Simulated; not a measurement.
# MgCl (SMILES [Mg][Cl]): levels of theory compared

Aim: a comparison of 6 runs (UCAM-B3LYP/STO-3G, UPBE/STO-3G, UBCCD(T)/STO-3G, UCCSDT/STO-3G, UCCSDTQ/STO-3G, UCCSD(T)/STO-3G) of MgCl. 

Program for the calculation: unnamed code.

38 further runs of the same task are left out: 2 that didn't finish, 36 set aside as unsound or not needed.

### Step 1. The molecule

MgCl has 2 atoms, charge 0, and is taken as a doublet. SMILES: `[Mg][Cl]`. The Cl2–Mg1 distance was set to 4.420 Å, away from the relaxed value.

### Step 2. The energy at UCAM-B3LYP/STO-3G (run 1)

Contents of in.yaml:

```yaml
basis:
  gaussian:
    orbitals: STO-3G
crystal:
  periodic: [false, false, false]
  atoms:
    - {symbol: Mg, position_ang: [2.836490, -1.035797, 1.421795]}
    - {symbol: Cl, position_ang: [-0.925900, 0.305200, -0.471200]}
magnetization:
  spin_polarized: true
  initial_magnetization: 1
hamiltonian:
  xc: {name: CAM-B3LYP}
accuracy: high
```

On the command line:

```console
dft run in.yaml --threads 1 --pin off --max-ram 2610MiB --events-out events.jsonl --progress --plain --runs-dir runs
```

Log:

```text
Warning: RAYON_NUM_THREADS=1 ignored (pool sized by the plan → 1); use --threads N
Functional definition: CAM-B3LYP
  name "CAM-B3LYP"
  parameter alpha = 0.19
  parameter beta = 0.46
  parameter omega = 0.33/bohr
  parameter ac = 0.81
  exchange = (1 - alpha - beta)*b88_x + beta*b88_x_sr(omega) + alpha*exact_x + beta*exact_x_lr(omega)
  correlation = (1 - ac)*vwn5_c + ac*lyp_c
265 factors; integrals over basis functions are off by at most 2.3e-9 eV
122 factors; integrals over basis functions are off by at most 1.7e-9 eV
mean field evaluation 1: about -17756.5085 eV, gradient 7.8e0 eV
mean field evaluation 2: about -17756.5122 eV, gradient 8.0e0 eV
mean field evaluation 4: about -17756.5989 eV, gradient 5.6e0 eV
mean field evaluation 8: about -17756.7777 eV, gradient 3.1e0 eV
mean field evaluation 16: about -17758.0078 eV, gradient 2.7e-2 eV
mean field -17758.00784268 eV, -652.5947514085 hartree, gradient 7.5e-8 eV, S^2 0.750881; 1 other end points of the search recorded, 0 dependent functions left out
reference -17758.00785667 eV, -652.5947519224 hartree; 15, 14 occupied and 3, 4 virtual orbitals, 265 factors
Total energy: -17758.00785667 eV, -652.5947519224 hartree
```

Run time: 2.3 s. Hardware: 1 thread of Arm Neoverse V2, shared host; peak memory 0.12 GiB.

### Step 3. The energy at UPBE/STO-3G (run 2)

Contents of input.yaml:

```yaml
crystal:
  periodic: [false, false, false]
  atoms:
    - symbol: Mg
      position_ang: [2.836490, -1.035797, 1.421795]
    - symbol: Cl
      position_ang: [-0.925900, 0.305200, -0.471200]
basis:
  gaussian: {orbitals: STO-3G}
magnetization: {spin_polarized: true, initial_magnetization: 1}
hamiltonian: {xc: pbe}
accuracy: high
```

On the command line:

```console
dft run input.yaml --threads 1 --pin off --max-ram 2610MiB --events-out events.jsonl --progress --plain --runs-dir runs
```

Log:

```text
Warning: RAYON_NUM_THREADS=1 ignored (pool sized by the plan → 1); use --threads N
Functional definition: PBE
  name "PBE"
  parameter kappa = 0.804
  parameter beta = 0.06672455060314922
  exchange = pbe_x(kappa = kappa, mu = beta*pi^2/3)
  correlation = pbe_c(beta = beta)
265 factors; integrals over basis functions are off by at most 2.3e-9 eV
mean field evaluation 1: about -17747.7563 eV, gradient 9.7e0 eV
mean field evaluation 2: about -17436.4671 eV, gradient 2.8e1 eV
mean field evaluation 4: about -17517.6743 eV, gradient 8.8e1 eV
mean field evaluation 8: about -17747.9003 eV, gradient 6.8e0 eV
mean field evaluation 16: about -17750.1280 eV, gradient 8.3e-9 eV
mean field evaluation 32: about -17750.0050 eV, gradient 2.0e-1 eV
mean field -17750.12801588 eV, -652.3051731147 hartree, gradient 1.0e-7 eV, S^2 0.750076; 4 other end points of the search recorded, 0 dependent functions left out
reference -17750.12801778 eV, -652.3051731846 hartree; 15, 14 occupied and 3, 4 virtual orbitals, 265 factors
Total energy: -17750.12801778 eV, -652.3051731846 hartree
```

Run time: 3 s. Hardware: 1 thread of Arm Neoverse V2, shared host; peak memory 0.11 GiB.

Run 3 isn't shown in full; the table further down has it.

### Step 4. A single-point energy at UCCSDT/STO-3G (run 4)

Contents of input.yaml:

```yaml
crystal:
  periodic: [false, false, false]
  atoms:
    - {symbol: Mg, position_ang: [2.836490, -1.035797, 1.421795]}
    - {symbol: Cl, position_ang: [-0.925900, 0.305200, -0.471200]}
basis:
  gaussian: {orbitals: STO-3G}
magnetization: {spin_polarized: true, initial_magnetization: 1}
correlation: {method: ccsdt, frozen_orbitals: {Cl: 5, Mg: 1}}
accuracy: high
scf: {omitted_lower_state_checks: [cluster_reference, increment]}
```

On the command line:

```console
dft run input.yaml --threads 1 --pin off --max-ram 2610MiB --events-out events.jsonl --progress --plain --runs-dir runs
```

Log:

```text
Warning: RAYON_NUM_THREADS=1 ignored (pool sized by the plan → 1); use --threads N
[... 13 lines left out ...]
6 core orbitals not correlated: weight in the atoms' cores, before any rotation towards them, 1.000 or more for the frozen orbitals, at most 0.000 for the correlated occupied ones
[... 38 lines left out ...]
Total energy: -17730.53829111 eV, -651.5852640078 hartree
Checks for a lower state left out: cluster_reference, increment
```

Run time: 1 s. Hardware: 1 thread of Arm Neoverse V2, shared host.

Run 5 isn't shown in full; the table further down has it.

### Step 5. A single-point energy at UCCSD(T)/STO-3G (run 6)

Contents of molecule.yaml:

```yaml
crystal:
  periodic: [false, false, false]
  atoms:
    - symbol: Mg
      position_ang: [2.836490, -1.035797, 1.421795]
    - symbol: Cl
      position_ang: [-0.925900, 0.305200, -0.471200]
basis:
  gaussian:
    orbitals: STO-3G
correlation:
  method: ccsd_t
  frozen_orbitals: {Cl: 5, Mg: 1}
magnetization:
  spin_polarized: true
  initial_magnetization: 1
scf:
  omitted_lower_state_checks: [cluster_reference, increment]
accuracy: high
```

On the command line:

```console
dft run molecule.yaml --threads 1 --pin off --max-ram 2610MiB --events-out events.jsonl --progress --plain --runs-dir runs
```

Log (excerpt; [...] marks lines left out):

```text
Warning: RAYON_NUM_THREADS=1 ignored (pool sized by the plan → 1); use --threads N
Functional definition: HF
  name "HF"
[...]
265 factors; integrals over basis functions are off by at most 2.3e-9 eV
[...]
mean field -17730.08160019 eV, -651.5684809261 hartree, gradient 1.7e-8 eV, S^2 0.750175; 8 other end points of the search recorded, 0 dependent functions left out
6 core orbitals not correlated: weight in the atoms' cores, before any rotation towards them, 1.000 or more for the frozen orbitals, at most 0.000 for the correlated occupied ones
reference -17730.08160019 eV, -651.5684809261 hartree; 9, 8 occupied and 3, 4 virtual orbitals, 265 factors
second order -0.46095147 eV of doubles, -0.00000000 eV of singles
cycle   1  -0.46291135 eV  change   -2.0e-3 eV  update   2.6e-2
[...]
cycle  21  -0.43864559 eV  change   7.0e-10 eV  update   1.3e-9
perturbative correction -0.01713323 eV, -0.0006296346 hartree
Total energy: -17730.53737902 eV, -651.5852304890 hartree
Checks for a lower state left out: cluster_reference, increment
```

Run time: 0.36 s. Hardware: 1 thread of Arm Neoverse V2, shared host.

### Step 6. Overview of the runs

| run | level | frozen core orbitals | energy (Eh) | ⟨S²⟩ | wall time |
| --- | --- | --- | --- | --- | --- |
| 1 | UCAM-B3LYP/STO-3G | – | -652.594752 | 0.751 | 2.3 s |
| 2 | UPBE/STO-3G | – | -652.305173 | 0.750 | 3 s |
| 3 | UBCCD(T)/STO-3G | 6 | -651.585309 | 0.750 | 0.48 s |
| 4 | UCCSDT/STO-3G | 6 | -651.585264 | 0.750 | 1 s |
| 5 | UCCSDTQ/STO-3G | 6 | -651.585250 | 0.750 | 65 s |
| 6 | UCCSD(T)/STO-3G | 6 | -651.585230 | 0.750 | 0.36 s |

### Step 7. What came out

| quantity | value |
| --- | --- |
| run 6: total energy | -651.58523 Eh |
| run 6: correlation energy (6 core orbitals frozen) | -16.7 mEh |
| run 6: (T) correction | -0.63 mEh |
| run 6: ⟨S²⟩ of the reference determinant | 0.750 |
| run 6: T1 diagnostic | 0.050 |

What this shows: Totals of different functionals can't be ranked against each other. In runs 1, 2, 3, 4, 5, 6 the basis is minimal, so the values are rough. All runs together took 72 s, the longest 65 s.
